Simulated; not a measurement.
Highest harmonic wavenumber: HF/6-31G* against CCSD(T) for 7 species with O–H bonds (cm⁻¹; each level at its own relaxed geometries; where no basis is named, def2-TZVP; correlated levels with the program's default frozen cores; DFT functionals carry a dispersion term only where D3 is named).

| species | quantity | HF/6-31G* |
|---|---|---|
| Li(OH), singlet | highest mode | 4251 |
| Na(OH), singlet | highest mode | 4179 |
| K(OH), singlet | highest mode | 4149 |
| hydronium, singlet | highest mode | 3884 |
| hydrogen peroxide, singlet | highest mode | 4093 |
| [H3O2]+, singlet | highest mode | 3917 |
| [HOSi]+, singlet | highest mode | 4065 |

Question: In which direction, and by how much, should these HF/6-31G* values differ from CCSD(T)?

Answer: Over these rows HF/6-31G* lies above CCSD(T) in 7 and below it in 0. Mean signed difference +263.1 cm⁻¹ (median +254.0), mean absolute 263.1 cm⁻¹. Range: +204 (hydronium, singlet) to +332 (hydrogen peroxide, singlet); nearest: hydronium, singlet.

```
species                         quantity  HF/6-31G*  CCSD(T)  HF/6-31G* − CCSD(T)
--------------------------  ------------  ---------  -------  -------------------
Li(OH), singlet             highest mode       4251     3997                 +254
Na(OH), singlet             highest mode       4179     3938                 +241
K(OH), singlet              highest mode       4149     3881                 +268
hydronium, singlet          highest mode       3884     3681                 +204
hydrogen peroxide, singlet  highest mode       4093     3761                 +332
[H3O2]+, singlet            highest mode       3917     3622                 +295
[HOSi]+, singlet            highest mode       4065     3816                 +249
```

Modes are matched by rank, not by symmetry. CCSD(T) is a level with limits of its own, so these are differences from it and not errors. Atoms up to krypton are treated without relativity. How the rows were picked: each rests on the lowest structure that CCSD(T) found for a species, here main-group singlets alone with hydrogen on one element at most, and only if it has the bonds drawn (isomer and cluster sets apart). 7 such values of this class stand on points that pass the checks (modes over 15 cm⁻¹, clear bonding, no singlet with degenerate open orbitals and, where defined, T1 under 0.022 for singlets or 0.03 for open shells and <S²> within 0.1 of the pure value); d metals and atoms beyond krypton are not taken. For 7 of them HF/6-31G* reaches like points (same bonds, angles within 12°, torsions within 30°, angle sums at three-coordinate atoms within 8°) that pass too. All of them are shown. Differences are taken before rounding.
